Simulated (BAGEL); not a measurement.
# HF/aug-cc-pVDZ (density fitting with cc-pvtz-jkfit) run of C3H3NS (thiazole)

What is the energy difference between two shapes of C3H3NS (thiazole) at HF/aug-cc-pVDZ (density fitting with cc-pvtz-jkfit)? 

The calculation is run with BAGEL 1.2.2.

2 further runs of the same task are left out: 2 set aside as unsound or not needed.

**1. The structure to begin with**

C3H3NS: 8 atoms, total charge 0, spin state singlet. SMILES: `c1cscn1`. The shape is that of a PBE0-D4/def2-TZVP optimisation.

Bond lengths: C1–C2 1.361 Å, C2–S3 1.704 Å, S3–C4 1.716 Å, C1–N5 1.363 Å, C4–N5 1.296 Å, C1–H6 1.082 Å, C2–H7 1.079 Å, C4–H8 1.082 Å. Some angles: C1–C2–S3 109.5°, C2–C1–N5 115.8°, C2–S3–C4 89.4°, S3–C4–N5 115.0°, C1–N5–C4 110.4°, C1–C2–H7 128.7°, S3–C2–H7 121.8°, C2–C1–H6 124.8°, N5–C1–H6 119.4°, S3–C4–H8 121.0°.

**2. The energy at HF/aug-cc-pVDZ (density fitting with cc-pvtz-jkfit)**

Input file hf.json:

```json
{ "bagel": [

{
  "title": "molecule",
  "basis": "aug-cc-pvdz.json",
  "df_basis": "cc-pvtz-jkfit",
  "angstrom": true,
  "geometry": [
    { "atom": "C", "xyz": [      -0.315900,       0.794600,       0.466600 ] },
    { "atom": "C", "xyz": [       0.996500,       0.480400,       0.288700 ] },
    { "atom": "S", "xyz": [       1.117900,      -0.982000,      -0.578300 ] },
    { "atom": "C", "xyz": [      -0.594400,      -1.067400,      -0.640100 ] },
    { "atom": "N", "xyz": [      -1.212700,      -0.085900,      -0.061700 ] },
    { "atom": "H", "xyz": [      -0.675700,       1.673200,       0.985500 ] },
    { "atom": "H", "xyz": [       1.870300,       1.021500,       0.615600 ] },
    { "atom": "H", "xyz": [      -1.093800,      -1.891400,      -1.132100 ] }
  ]
},

{ "title": "hf" },

{ "title": "print", "file": "orbitals.molden", "orbitals": true }

]}
```

The basis set aug-cc-pVDZ is read from a file made from the Basis Set Exchange's data (not shown).

On the command line:

```
$ BAGEL_NUM_THREADS=1 BAGEL hf.json > hf.out
```

Standard output:

```text
* using 1 threads per process

  ===============================================================
  ===============================================================

  *** Geometry ***

  { "atom" : "C", "xyz" : [     -0.596964,      1.501576,      0.881746 ] },
  { "atom" : "C", "xyz" : [      1.883112,      0.907824,      0.545564 ] },
  { "atom" : "S", "xyz" : [      2.112525,     -1.855711,     -1.092829 ] },
  { "atom" : "C", "xyz" : [     -1.123253,     -2.017094,     -1.209614 ] },
  { "atom" : "N", "xyz" : [     -2.291671,     -0.162327,     -0.116596 ] },
  { "atom" : "H", "xyz" : [     -1.276888,      3.161890,      1.862325 ] },
  { "atom" : "H", "xyz" : [      3.534355,      1.930355,      1.163315 ] },
  { "atom" : "H", "xyz" : [     -2.066982,     -3.574228,     -2.139359 ] },

  Number of auxiliary basis functions:      527

  Since a DF basis is specified, we compute 2- and 3-index integrals:
    o Being stored without compression. Storage requirement is 0.090 GB

  Number of basis functions:      146
  Number of electrons      :       44

    * METHOD: MOLECULE                             0.39

  *** RHF ***

  === Nuclear Repulsion ===
   206.4869312932

      * DIIS with orbital gradients will be used.

  === RHF iteration (aug-cc-pvdz.json) ===
      0       -566.87483106          0.02056347           0.15
      1       -566.99295643          0.02225782           0.14
      2       -567.32281094          0.00251896           0.14
      3       -567.32966002          0.00105432           0.14
      4       -567.33083974          0.00027167           0.14
      5       -567.33101812          0.00010157           0.14
      6       -567.33105234          0.00004564           0.14
      7       -567.33105740          0.00002146           0.14
      8       -567.33105831          0.00000949           0.14
      9       -567.33105842          0.00000311           0.14
     10       -567.33105844          0.00000157           0.14
     11       -567.33105844          0.00000073           0.14
     12       -567.33105844          0.00000035           0.14
     13       -567.33105844          0.00000018           0.14
     14       -567.33105844          0.00000009           0.14
     15       -567.33105844          0.00000005           0.14
     16       -567.33105844          0.00000002           0.14
     17       -567.33105844          0.00000001           0.14
     18       -567.33105844          0.00000001           0.14
    * SCF iteration converged.

    * Permanent dipole moment:
           (   -0.608754,     0.027416,     0.012248) a.u.

    * METHOD: HF                                   2.92

    * METHOD: PRINT                                0.05

  ===============================================================
```

It took 3.6 s on 1 thread of Arm Neoverse V1, shared host; peak memory 0.22 GiB.

**3. The distorted shape at the same level**

Input file input.json:

```json
{ "bagel" : [

{
  "title" : "molecule",
  "basis" : "aug-cc-pvdz.json",
  "df_basis" : "cc-pvtz-jkfit",
  "angstrom" : true,
  "geometry" : [
    { "atom" : "C", "xyz" : [   -0.236764,    0.741849,    0.540314 ] },
    { "atom" : "C", "xyz" : [    1.051006,    0.420196,    0.347465 ] },
    { "atom" : "S", "xyz" : [    1.000323,   -1.037342,   -0.496146 ] },
    { "atom" : "C", "xyz" : [   -0.705866,   -1.144362,   -0.443083 ] },
    { "atom" : "N", "xyz" : [   -1.257955,   -0.204984,    0.010645 ] },
    { "atom" : "H", "xyz" : [   -0.697066,    1.683319,    0.917930 ] },
    { "atom" : "H", "xyz" : [    1.948584,    0.930440,    0.581812 ] },
    { "atom" : "H", "xyz" : [   -1.090320,   -1.844316,   -1.047871 ] }
  ]
},
{
  "title" : "hf"
},
{
  "title" : "print",
  "file" : "orbitals.molden",
  "orbitals" : true
}

]}
```

The basis set aug-cc-pVDZ is read from a file made from the Basis Set Exchange's data (not shown).

On the command line:

```
$ BAGEL_NUM_THREADS=1 BAGEL input.json > input.out
```

Standard output:

```text
* using 1 threads per process

  ===============================================================
  ===============================================================

  *** Geometry ***

  { "atom" : "C", "xyz" : [     -0.447419,      1.401891,      1.021045 ] },
  { "atom" : "C", "xyz" : [      1.986113,      0.794055,      0.656614 ] },
  { "atom" : "S", "xyz" : [      1.890337,     -1.960292,     -0.937580 ] },
  { "atom" : "C", "xyz" : [     -1.333893,     -2.162531,     -0.837306 ] },
  { "atom" : "N", "xyz" : [     -2.377190,     -0.387364,      0.020116 ] },
  { "atom" : "H", "xyz" : [     -1.317264,      3.181012,      1.734636 ] },
  { "atom" : "H", "xyz" : [      3.682290,      1.758277,      1.099465 ] },
  { "atom" : "H", "xyz" : [     -2.060406,     -3.485252,     -1.980189 ] },

  Number of auxiliary basis functions:      527

  Since a DF basis is specified, we compute 2- and 3-index integrals:
    o Being stored without compression. Storage requirement is 0.090 GB

  Number of basis functions:      146
  Number of electrons      :       44

    * METHOD: MOLECULE                             0.39

  *** RHF ***

  === Nuclear Repulsion ===
   209.0860583363

      * DIIS with orbital gradients will be used.

  === RHF iteration (aug-cc-pvdz.json) ===
      0       -566.85027351          0.01991305           0.14
      1       -567.01124262          0.02012263           0.14
      2       -567.28159560          0.00245509           0.14
      3       -567.28838165          0.00102215           0.14
      4       -567.28954815          0.00028631           0.14
      5       -567.28975375          0.00010238           0.14
      6       -567.28978547          0.00004370           0.14
      7       -567.28978902          0.00001924           0.14
      8       -567.28978963          0.00000756           0.14
      9       -567.28978969          0.00000228           0.14
     10       -567.28978970          0.00000112           0.15
     11       -567.28978970          0.00000050           0.14
     12       -567.28978970          0.00000025           0.14
     13       -567.28978970          0.00000013           0.14
     14       -567.28978970          0.00000006           0.14
     15       -567.28978970          0.00000003           0.14
     16       -567.28978970          0.00000001           0.14
     17       -567.28978970          0.00000001           0.14
    * SCF iteration converged.

    * Permanent dipole moment:
           (   -0.537207,    -0.135595,     0.031116) a.u.

    * METHOD: HF                                   2.78

    * METHOD: PRINT                                0.05

  ===============================================================
```

It took 3.6 s on 1 thread of Arm Neoverse V1, shared host; peak memory 0.22 GiB.

**4. Results**

Level: HF/aug-cc-pVDZ (density fitting with cc-pvtz-jkfit).

| quantity | value |
| --- | --- |
| first shape: total energy | -567.33106 Eh |
| first shape: dipole moment | 1.55 D |
| first shape: HOMO energy | -9.41 eV |
| first shape: LUMO energy | 0.96 eV |
| first shape: HOMO–LUMO gap | 10.37 eV |
| distorted shape: total energy | -567.28979 Eh |
| distorted shape: dipole moment | 1.41 D |
| distorted shape: HOMO energy | -9.45 eV |
| distorted shape: LUMO energy | 0.94 eV |
| distorted shape: HOMO–LUMO gap | 10.39 eV |
| energy change with the atoms displaced | 1.123 eV |

With the atoms displaced the energy rises by 1.12 eV (108 kJ/mol). The first shape isn't relaxed at this level, so the change isn't measured from a minimum.
